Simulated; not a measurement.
System: hcp Re. Method: r²SCAN (PAW).

Numerical settings: plane-wave cutoff 600 eV, 30×30×14 k mesh (along the axes of the cell as run), Fermi–Dirac smearing of 0.059 eV width, no spin polarisation, scalar-relativistic PAW data made under PBE.

Computed at the level's own relaxed cell.

Hill averages of the elastic tensor: K = 388.3 GPa, G = 181.4 GPa. Volume 14.698 Å³/atom, mean atomic mass 186.207 u.

Work out the density, the sound velocities of a polycrystal and the elastic Debye temperature, and Pugh's ratio at this level.

ρ = 1.66054 × 186.207/14.698 = 21.037 g/cm³. v_l = √[(K + 4G/3)/ρ] = 5.473 km/s and v_t = √(G/ρ) = 2.936 km/s. The mean follows from 3/v_m³ = 1/v_l³ + 2/v_t³: v_m = 3.279 km/s. Θ_D = (ħ/k_B) v_m (6π²/V)^(1/3) = 76.38 K Å s/km × 3.279 × 1.5912 Å⁻¹ = 399 K, counting all atoms of the cell. K/G = 2.14, to be set beside Pugh's rough bound of 1.75 between brittle and ductile metals.
